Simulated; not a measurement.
## Surface energy of the (100) face (lowest termination tried) of rock-salt KCl at several levels of theory

No measured value is used here.

Problem. Put these levels in order of the surface energy of the (100) face (lowest termination tried) that they give for rock-salt KCl, smallest first: PBE, PBEsol, r²SCAN.

Solution. PBE (0.12 J/m²), PBEsol (0.13 J/m²), r²SCAN (0.15 J/m²)

Computed faces are unreconstructed. Each level is taken at its own relaxed cell. The program's density-functional and Hartree–Fock values are scalar-relativistic unless marked +SOC, with PAW data made under PBE.
